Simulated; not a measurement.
# Energy of Ta in a hypothetical diamond structure (space group No. 227) less that of bcc Ta, by level of theory

No measured value is used here.

```csv
level (code),value (meV/atom)
PBE,2896
PBEsol,3043
PBE-D3(BJ),3130
r²SCAN,3130
```

Density-functional levels without +SOC have no spin–orbit coupling. Each level is taken at its own relaxed cell. The program's density-functional and Hartree–Fock values are scalar-relativistic unless marked +SOC, with PAW data made under PBE.

The program is a quantum-chemistry and plane-wave code.
